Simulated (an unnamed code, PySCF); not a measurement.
Molecule: CH2BO, net charge 0, doublet state. It need not be the lowest isomer of its formula. 
Coordinates optimised at B3LYP-D3(BJ)/def2-TZVP (unnamed code):
```xyz
5

B     -0.2250    -0.0101    -1.3469
H     -0.3344     1.0404    -1.8868
H     -0.2945    -1.0685    -1.8777
C      0.0170     0.0008     0.1019
O      0.2065     0.0092     1.2360
```
Charge 0, spin multiplicity 2.


Wanted: enthalpy of formation at 298 K (from the atomisation energy, B3LYP-D3(BJ)/def2-TZVP harmonic zero-point and thermal terms from PySCF, and the atoms' enthalpies of formation in the G2/97 table, which holds older values for B and Si; no spin-orbit terms, and no core term in the frozen-core levels), in kcal/mol. Valence correlation only, unless marked. UHF or UKS for open shells. Spin-orbit coupling is left out. Non-relativistic. The coupled-cluster limit lacks core correlation, which all-electron functionals hold. CBS(X,Y): correlation extrapolated as X^-3; Hartree-Fock from the larger set. [CCSD(T)-MP2]/basis is that difference in the basis named.

| level | program | enthalpy of formation at 298 K (kcal/mol) |
|---|---|---|
| HF/def2-TZVPD | PySCF | 132.4 |

### Question
What does RI-MP2/CBS(aug-cc-pVTZ,aug-cc-pVQZ)+[CCSD(T)-MP2]/aug-cc-pVTZ (unnamed code) give?

### Answer
3.5 kcal/mol, so HF/def2-TZVPD differs from it by 128.9 kcal/mol.
